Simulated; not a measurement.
**HSiC⁺, quintet in cc-pVTZ: errors against UCCSDT(Q)**

Geometry: that of the HSiC, quartet, kept fixed.

```yaml
atoms:
  - { symbol: Si, position_ang: [0.0000, -0.0832, 0.5272] }
  - { symbol: C, position_ang: [0.0000, 0.0762, -1.3058] }
  - { symbol: H, position_ang: [0.0000, 1.4109, 0.8685] }
```

Basis cc-pVTZ. Only valence electrons are correlated (noble-gas cores frozen), which leaves 8 electrons in 72 orbitals. R marks a restricted (for open shells ROHF) determinant, U an unrestricted one. Active spaces: valence = (8e, 9o) chosen from the atoms' valence shells.

Full CI isn't at hand for all of this; UCCSDT(Q) serves as the reference, and is uncertain by about the last step of the cluster series. The frozen core follows each run's orbitals, which can shift R against U totals by a few meV.

* UHF ⟨S²⟩: 6.016
* T1 diagnostic (RCCSD): 0.0424
* largest doubles amplitude (RCCSD): 0.051
* T1 diagnostic (UCCSD): 0.0371

Task: From what is known of these methods and the diagnostics, rank them by the size of their error in total energy against UCCSDT(Q) in cc-pVTZ, smallest first (an estimate: the text doesn't fix the numbers).
A. UCCSDT
B. NEVPT2 (valence space)
C. RHF
D. RCCSD
E. CASSCF (valence space)

Result: A (0.9 kJ/mol), D (23.3 kJ/mol), B (80.2 kJ/mol), E (325.3 kJ/mol), C (466.6 kJ/mol).

All errors are against UCCSDT(Q) in cc-pVTZ. Within each family the higher level lies nearer, as is usual though not guaranteed.

Natural occupations of CASSCF (valence space) about the gap: 1.975 1.958 1.006 0.999 0.996 0.986 0.028 0.028 0.023; effectively unpaired electrons, Σ n²(2−n)², 4.02.

Time and hardware: 81 timed runs behind this (inputs of 3 atoms) took 0.39 s to 2.3 min of wall time each (median 4 s), on 1 to 2 threads of AMD EPYC 7R13, plus one NVIDIA H100 GPU for 17 of the runs. For example: CCSD(T)/cc-pVTZ (10 runs), 2.5 s to 2.3 min each on one thread; CCSDT(Q)/cc-pVTZ (10 runs), 4 to 20 s each on one NVIDIA H100 GPU, with 2 threads. The times give a sense of scale, and aren't a controlled comparison. The hosts and some GPUs were shared, so the times are rough. The program was a development build.
